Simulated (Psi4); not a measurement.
# CHF3 (trifluoromethane): r2SCAN/def2-TZVP (density fitting with cc-pvtz-jkfit, sweep point 4)

Aim: the vertical electron affinity of CHF3 (trifluoromethane) at r2SCAN/def2-TZVP (density fitting with cc-pvtz-jkfit, sweep point 4), from 2 runs. 

The results are computed with Psi4 1.11.

3 further runs of the same task are left out: 3 that didn't finish.

### Step 1. The system as given

The species is CHF3 (5 atoms), meant as a singlet with charge 0. SMILES: `FC(F)F`. The coordinates come from a PBE0-D4/def2-TZVP relaxation.

Bond lengths: F1–C2 1.331 Å, C2–F3 1.331 Å, C2–F4 1.331 Å, C2–H5 1.093 Å. Angles: F1–C2–F3 108.5°, F1–C2–F4 108.5°, F3–C2–F4 108.5°, F1–C2–H5 110.4°, F3–C2–H5 110.4°, F4–C2–H5 110.4°.

### Step 2. A single-point energy at r2SCAN/def2-TZVP (density fitting with cc-pvtz-jkfit, sweep point 4)

input.inp

```
memory 1.6 GB

molecule {
  0 1
  F     -0.668650    -0.329700     1.079190
  C      0.019500     0.056360     0.006820
  F      1.047350    -0.773770    -0.157470
  F     -0.772570    -0.035090    -1.059420
  H      0.374370     1.082210     0.130870
  units angstrom
  symmetry c1
}

set basis def2-TZVP
set reference rks
set puream true
set scf_type df
set dft_radial_points 99
set dft_spherical_points 590
set df_basis_scf cc-pvtz-jkfit

energy('r2scan')
print_variables()
```

On the command line:

```sh
$ psi4 -i input.inp -o input.out -n 1
```

input.out:

```text
[...]
  Running in c1 symmetry.
[...]
  Nuclear repulsion =  133.952934315841190
[...]
  Multiplicity = 1
[...]
  Nalpha       = 17
  Nbeta        = 17
[...]
    Number of basis functions: 130
[...]
   @DF-RKS iter   1:  -338.19124044204580   -1.84558e-01   3.55209e-03 DIIS/ADIIS
[...]
   @DF-RKS iter   7:  -338.25053291409961   -3.29529e-08   2.80306e-07 DIIS
[...]
    Orbital Energies [Eh]
    ---------------------
    Doubly Occupied:
       1A    -24.526977     2A    -24.526970     3A    -24.526965
       4A    -10.284135     5A     -1.285372     6A     -1.197590
       7A     -1.197585     8A     -0.687660     9A     -0.573151
      10A     -0.562461    11A     -0.562459    12A     -0.435859
      13A     -0.435856    14A     -0.400339    15A     -0.400338
      16A     -0.377832    17A     -0.363248
[...]
  @DF-RKS Final Energy:  -338.25053291409961
   => Energetics <=
    Nuclear Repulsion Energy =            133.9529343158411905
    One-Electron Energy =                -735.7537637745568873
    Two-Electron Energy =                 300.6452735302302699
    DFT Exchange-Correlation Energy =     -37.0949769856141316
    Empirical Dispersion Energy =           0.0000000000000000
    VV10 Nonlocal Energy =                  0.0000000000000000
    Total Energy =                       -338.2505329140996082
[...]
 Multipole Moments:
 ------------------------------------------------------------------------------------
     Multipole            Electronic (a.u.)      Nuclear  (a.u.)        Total (a.u.)
 ------------------------------------------------------------------------------------
 L = 1.  Multiply by 2.5417464519 to convert [e a0] to [Debye]
 Dipole X            :         -0.3455330            0.5367396            0.1912066
 Dipole Y            :         -0.9988698            1.5515684            0.5526986
 Dipole Z            :         -0.1207682            0.1876370            0.0668688
 Magnitude           :                                                    0.5886486
[...]
```

Wall time 39 s (1 thread of Intel Xeon at 2.70GHz, shared host); peak memory 1.3 GiB.

### Step 3. The doublet anion at the same level

chf3.inp

```
memory 1600 MB

molecule {
  -1 2
  F     -0.668650    -0.329700     1.079190
  C      0.019500     0.056360     0.006820
  F      1.047350    -0.773770    -0.157470
  F     -0.772570    -0.035090    -1.059420
  H      0.374370     1.082210     0.130870
  units angstrom
  symmetry c1
}

set {
  basis                def2-TZVP
  reference            uks
  puream               true
  scf_type             df
  dft_radial_points    99
  dft_spherical_points 590
  df_basis_scf         cc-pvtz-jkfit
  maxiter              100
}

energy('r2scan')
print_variables()
```

On the command line:

```sh
$ psi4 -n 1 chf3.inp chf3.out
```

chf3.out:

```text
[...]
  Running in c1 symmetry.
[...]
  Nuclear repulsion =  133.952934315841190
[...]
  Multiplicity = 2
[...]
  Nalpha       = 18
  Nbeta        = 17
[...]
    Number of basis functions: 130
[...]
   @DF-UKS iter   1:  -337.84520813717961    1.61475e-01   5.36231e-03 DIIS/ADIIS
[...]
   @DF-UKS iter  10:  -338.11522877463767   -1.61168e-08   3.80517e-07 DIIS
[...]
   @S^2 Observed:                7.510663141E-01
[...]
    Orbital Energies [Eh]
    ---------------------
    Alpha Occupied:
       1A    -24.314461     2A    -24.314452     3A    -24.314440
       4A    -10.012029     5A     -1.069364     6A     -0.984454
       7A     -0.984445     8A     -0.464200     9A     -0.349583
      10A     -0.349579    11A     -0.339074    12A     -0.228671
      13A     -0.228667    14A     -0.191893    15A     -0.191889
      16A     -0.171700    17A     -0.125027    18A      0.240538
    Alpha Virtual:
      19A      0.301689    20A      0.307370    21A      0.307376
      22A      0.419972    23A      0.448259    24A      0.448261
      25A      0.458080    26A      0.644226    27A      0.672326
[...]
  @DF-UKS Final Energy:  -338.11522877463767
   => Energetics <=
    Nuclear Repulsion Energy =            133.9529343158411905
    One-Electron Energy =                -743.0305484460170646
    Two-Electron Energy =                 308.2953386547015953
    DFT Exchange-Correlation Energy =     -37.3329532991633357
    Empirical Dispersion Energy =           0.0000000000000000
    VV10 Nonlocal Energy =                  0.0000000000000000
    Total Energy =                       -338.1152287746376714
[...]
 Multipole Moments:
 ------------------------------------------------------------------------------------
     Multipole            Electronic (a.u.)      Nuclear  (a.u.)        Total (a.u.)
 ------------------------------------------------------------------------------------
 L = 1.  Multiply by 2.5417464519 to convert [e a0] to [Debye]
 Dipole X            :         -1.4066683            0.5367396           -0.8699287
 Dipole Y            :         -4.0663234            1.5515684           -2.5147549
 Dipole Z            :         -0.4916739            0.1876370           -0.3040369
 Magnitude           :                                                    2.6782843
[...]
```

Run time: 87 s. Hardware: 1 thread of Intel Xeon at 2.70GHz, shared host; peak memory 1.3 GiB.

### Step 4. What came out

At r2SCAN/def2-TZVP (density fitting with cc-pvtz-jkfit, sweep point 4):

| quantity | value |
| --- | --- |
| singlet CHF3: total energy | -338.25053 Eh |
| singlet CHF3: dipole moment | 1.50 D |
| singlet CHF3: HOMO energy | -9.88 eV |
| singlet CHF3: LUMO energy | 2.07 eV |
| singlet CHF3: HOMO–LUMO gap | 11.96 eV |
| doublet anion: total energy | -338.11523 Eh |
| doublet anion: HOMO energy (highest over α and β) | 6.55 eV |
| doublet anion: LUMO energy (lowest over α and β) | 8.21 eV |
| doublet anion: ⟨S²⟩ | 0.751 |
| vertical electron affinity (to the doublet anion) | -3.682 eV |

What this shows: The anion lies 3.68 eV (85 kcal/mol) above the neutral: the electron isn't bound at this level, and such a value depends on the basis. Without diffuse functions anions come out too high. 
